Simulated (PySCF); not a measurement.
Gas-phase reaction: 2 CH2Cl2 + 2 t-C2H2Cl2 ⇌ 4 CHCl2 + C2H4

Energies from PySCF, thermal terms from the rigid-rotor harmonic-oscillator model, ideal gas at 1 bar. † marks an energy on the PBE0/def2-TZVP geometry and frequencies; other levels use their own. MP2 and CCSD(T) freeze the core. 6-31G* has spherical d functions here. Open shells (unrestricted): CHCl2 (multiplicity 2); the rest are closed-shell singlets. B3LYP is the form with VWN-RPA correlation. CHCl2: computed as isolated molecules; such fragments, hydroxides, amides, oligomers or adducts are transient or little studied in the gas. MP2 isn't extrapolated to the basis-set limit. CCSD(T) isn't extrapolated to the basis-set limit.

ωB97M-V/def2-TZVP† gives ΔH°(298 K) = 585 kJ.

### Question
What do MP2/def2-TZVPP†, CCSD(T)/def2-TZVPP†, B3LYP/6-31G* give?

### Answer
MP2/def2-TZVPP†: 636 kJ; CCSD(T)/def2-TZVPP†: 588 kJ; B3LYP/6-31G*: 565 kJ. For scale, ΔH°(298 K) is 585 kJ at this level, 568 kJ at ωB97X-V/def2-TZVP†, and runs from 392 to 688 kJ over the 20 levels computed.
